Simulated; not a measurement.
Results of PBE-D3(BJ) (PAW) for rock-salt ErN.

Settings: plane-wave cutoff 500 eV, spin-polarised with parallel moments, scalar-relativistic PAW data made under PBE.

Computed at the level's own relaxed cell.

**Question.** Estimate the volume per atom and equilibrium lattice constant a that the calculation returns.

**Answer.** 
- volume per atom = 13.97 Å³/atom
- equilibrium lattice constant a = 4.817 Å

Note: the magnetic order was assumed, not searched for or taken from measurement; the 4f shell is treated without U or exact exchange, so its levels and filling can be wrong.

Spin–orbit coupling is not included.

The computed numbers hold no vibrational or temperature effects.

Computing time: around 60 core-seconds (rough).
